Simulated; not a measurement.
# Worked example: C4H4O2 → C2H3O2 + C2H

Species: C4H4O2 (3-butynoic acid) `C#CCC(=O)O`, singlet; C2H3O2 `[CH2]C(=O)O`, doublet; C2H `[C]#C`, doublet. 

Shapes, held fixed at every level: PBE0-D4/def2-TZVP. Flexible molecules stand in one conformer, not always the lowest. Programs: an electronic-structure code. The zero-point and thermal change to 298 K, harmonic and unscaled (PBE0-D4/def2-TZVP), is -17.1 kJ/mol.

At B2PLYP/def2-TZVPP; 1 Eh = 2625.50 kJ/mol:

| species | energy (Eh) |
| --- | --- |
| C4H4O2 | -305.122323 |
| C2H3O2 | -228.357052 |
| C2H | -76.570478 |

Question: Work out ΔH(298 K) of the reaction at this level.

Answer: 
1. Products less reactants: (-228.357052) + (-76.570478) − [(-305.122323)] = 0.194793 Eh = +511.4 kJ/mol.
2. With the thermal change: +511.4 + (-17.1) = +494.3 kJ/mol.

Other levels give +346.9 (HF/def2-TZVPP) to +576.4 kJ/mol (SPW92/def2-TZVPP). No measured value is set beside it here. Spin contamination: C2H3O2 (⟨S²⟩ up to 0.80), C2H (⟨S²⟩ up to 1.11). Open shells run unrestricted unless RO is named.

Cost: 24 timed runs behind this (inputs of 3 to 10 atoms) needed 0.75 s to 2.9 min of wall time each (median 4.1 s), on 2 to 4 threads (processor not recorded). The program was a development build.
